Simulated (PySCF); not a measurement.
An unknown is described by computed data only.

Formula: C3H4FNO.

* Triplet: lowest triplet excitation (Tamm–Dancoff): 3.78 eV [TDA PBE0/def2-SVPD]
* NMR, other nuclei: isotropic shieldings of nuclei other than C and H, by class: 158 (1 N), -57 (1 O), 300 (1 F) ppm [GIAO PBE0/pcSseg-1]
* Polarisability: 49.8 au [PBE0/def2-SVPD]
* 13C NMR: chemical shifts (computed TMS as zero) by class: 167.0 (1 C), 161.4 (1 C), 107.6 (1 C) ppm [GIAO PBE0/pcSseg-1]
* Rotational structure: rotational constants A, B, C: 5.548, 3.577, 2.175 GHz [GFN2-xTB]
* UV, strongest line: among the 6 lowest singlet transitions: S3 at 6.40 eV (194 nm, f = 0.352) [TDDFT PBE0/def2-SVPD]
* Dipole: 2.32 D [PBE0/def2-SVPD]

The electronic properties come from PySCF, for the isolated species, density fitting. Levels stand in brackets. NMR shifts are as computed; neighbouring signals can stand in another order in a measured spectrum. One conformer (not necessarily the lowest) at the GFN2-xTB geometry, without solvent, vibrations or thermal averaging. Each NMR value is the plain mean over a class of atoms that symmetry, rotation or inversion makes alike.

Question: Give a SMILES that accounts for the data.

Answer: Numbering: `[CH2:1]=[C:2]([F:3])[C:4]([NH2:5])=[O:6]`. Its formula, C3H4FNO, gives 2 degrees of unsaturation: 0 rings and 2 π bonds in the structure found. 3 carbons fall into 3 classes; from least to most shielded: vinylic C–F carbon [C2] (167.0 ppm), amide carbonyl carbon [C4] (161.4 ppm), terminal =CH2 carbon [C1] (107.6 ppm). The other shieldings belong to: 158 ppm, amide nitrogen [N5]; -57 ppm, amide oxygen [O6]; 300 ppm, vinyl fluorine [F3]. The optimised geometry has point group Cs and is an asymmetric top. Structure: `C=C(F)C(N)=O`. Computed isomers that give other values at the same levels: `O=CN/C=C\F` (rotational constant A: 14.749 GHz; this holds for the one conformer computed); `N#CCOCF` (rotational constant A: 7.993 GHz; this holds for the one conformer computed); `CO[C@H](F)C#N` (rotational constant A: 7.663 GHz; this holds for the one conformer computed). The assignments are read from this structure; whether some other isomer fits the data as well wasn't checked.

The values belong to the conformer `[CH2:1]=[C:2]([F:3])[C:4]([NH2:5])=[O:6]`: C1–C2–C4–N5 180°, H–N5–C4–C2 180°, H–N5–C4–C2 0°.

Cost: 5 timed runs behind this (inputs of 10 atoms) took 12 to 32 s of wall time each (median 19 s), on one thread of Arm Neoverse N1 or Arm Neoverse V1 (where recorded). Among them: PBE0/pcSseg-1 NMR shielding, 12 s; TDDFT PBE0/def2-SVPD, 17 s. This isn't a like-for-like benchmark. Some hosts were shared with other jobs, which can slow a run.
